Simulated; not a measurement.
This geometry of C4H5 (9 atoms, charge 1, multiplicity 1) is a first-order saddle point.

The calculation used an electronic-structure code, RKS PBE0-D4/6-31G*.

```xyz
9
Properties=species:S:1:pos:R:3
C -0.395 1.033 -1.815
C -0.060 0.624 -0.716
C 0.445 0.113 0.554
C -0.233 -0.815 1.290
H -0.709 1.386 -2.781
H 0.568 -0.497 -0.613
H 1.386 0.547 0.888
H 0.146 -1.111 2.264
H -1.148 -1.279 0.929
```

(1) Which two structures does it join? (They come from a converged band through this point; their orientation in space is the band's.)

(2) How far does it lie above each of them?

Answers

(1) Bonds broken: C4–H6. Bonds formed: C1–H6.

Image 0:

```xyz
9
Properties=species:S:1:pos:R:3
C -0.562 1.337 -1.809
C -0.060 0.791 -0.836
C 0.508 0.199 0.254
C -0.017 -0.968 0.938
H -1.006 1.815 -2.666
H 0.777 -1.738 0.958
H 1.432 0.648 0.632
H -0.132 -0.718 2.009
H -0.941 -1.366 0.521
```

Image 10:

```xyz
9
Properties=species:S:1:pos:R:3
C -0.041 0.392 -1.829
C 0.197 0.299 -0.575
C 0.461 0.207 0.767
C -0.321 -0.624 1.526
H -0.737 1.141 -2.218
H 0.446 -0.274 -2.547
H 1.275 0.787 1.199
H -0.149 -0.729 2.595
H -1.131 -1.198 1.083
```

(2) 42.0 kcal/mol above the first and 53.6 kcal/mol above the second. This is the barrier of this one path; another mechanism may lie lower. The orbitals stay closed-shell, which can raise the energy where a bond breaks towards radicals; this wasn't checked here. Limits of this set-up: the dipole of an ion depends on the origin.

Time of the run: 5.5 min on 1 thread of Arm Neoverse V1 (shared host), peak memory 0.13 GiB.
